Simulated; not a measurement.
The input (input.yaml):

```yaml
crystal:
  periodic: [false, false, false]
  atoms:
    - { symbol: B, position_ang: [0.107418, 0.333566, 0.242953] }
    - { symbol: C, position_ang: [0.124334, 0.420491, 1.808646] }
    - { symbol: H, position_ang: [-0.731508, -0.07415, 2.283542] }
    - { symbol: H, position_ang: [1.052426, 0.078911, 2.281437] }
    - { symbol: H, position_ang: [0.014775, 1.490715, 2.059218] }
    - { symbol: C, position_ang: [1.396657, 0.163071, -0.633776] }
    - { symbol: H, position_ang: [1.38962, -0.873362, -1.012912] }
    - { symbol: H, position_ang: [1.387385, 0.794471, -1.531334] }
    - { symbol: H, position_ang: [2.343727, 0.305041, -0.100736] }
    - { symbol: H, position_ang: [-0.952622, 0.42057, -0.320497] }
    - { symbol: H, position_ang: [-0.563286, -2.962397, 0.321774] }
    - { symbol: H, position_ang: [-0.444627, -2.669027, 0.993785] }
basis:
  gaussian: { orbitals: "6-31G*" }
hamiltonian:
  xc: b3lyp
  dispersion: d4
neb:
  order_check: false
  images: 5
  f_tol: 0.05
  max_iterations: 60
  initial_path: linear
  final_atoms:
    - { symbol: B, position_ang: [-0.12558354, -0.42356421, -0.73491608] }
    - { symbol: C, position_ang: [0.00512505, -0.22036607, 2.45946636] }
    - { symbol: H, position_ang: [-0.49010806, -0.21983408, 3.43504916] }
    - { symbol: H, position_ang: [1.08711362, -0.30556753, 2.59492582] }
    - { symbol: H, position_ang: [-0.22566891, 0.71309508, 1.93798256] }
    - { symbol: C, position_ang: [1.38230746, -0.03890679, -0.85602137] }
    - { symbol: H, position_ang: [2.07314381, -0.75853269, -0.40342366] }
    - { symbol: H, position_ang: [1.59559631, -0.05705414, -1.94160411] }
    - { symbol: H, position_ang: [1.62767139, 0.97284219, -0.5160805] }
    - { symbol: H, position_ang: [-0.98374027, 0.41153228, -0.77193657] }
    - { symbol: H, position_ang: [-0.46460401, -1.57239117, -0.68856142] }
    - { symbol: H, position_ang: [-0.35695385, -1.07335286, 1.87721982] }
```

Command:

```bash
$ dft run input.yaml --threads 1 --pin off --max-ram 2048MiB --backend cpu --events-out ev --progress --plain --runs-dir out
```

Hardware: 1 thread of AMD EPYC 9R45 96-Core Processor (Zen 5), on a shared host.

Roughly how long does this run take, and how much memory?

88 s, with a peak of 0.14 GiB, for 19 band iterations.
